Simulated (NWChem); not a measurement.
Species: trifluoromethane (CHF$_{3}$); SMILES C(F)(F)F

Computed with NWChem. Pople sets run with spherical d functions. Coordinates come from a PBE0/def2-SVP optimisation. Computed dipoles belong to the equilibrium geometry; the measured one is vibrationally averaged.

Measured dipole moment: 1.65 D (NIST CCCBDB, as tabulated in the package chemicals).

Which of these levels lies farthest from the measured value, and how do the others fare: B3LYP/6-31G*; B3LYP/def2-SVPD; B3LYP/def2-SVP; B3LYP/def2-TZVP; B3LYP/3-21G; B3LYP/STO-3G; B3LYP/6-311++G**; B3LYP/aug-cc-pVTZ; B3LYP/6-31+G*?

B3LYP/STO-3G.
```
level              dipole moment (D)  computed − measured
-----------------  -----------------  -------------------
B3LYP/STO-3G                    0.72                -0.93
B3LYP/3-21G                     1.47                -0.18
B3LYP/6-31G*                    1.35                -0.30
B3LYP/6-31+G*                   1.65                 0.00
B3LYP/def2-SVP                  1.46                -0.19
B3LYP/def2-SVPD                 1.60                -0.05
B3LYP/def2-TZVP                 1.53                -0.12
B3LYP/6-311++G**                1.69                +0.04
B3LYP/aug-cc-pVTZ               1.56                -0.09
```
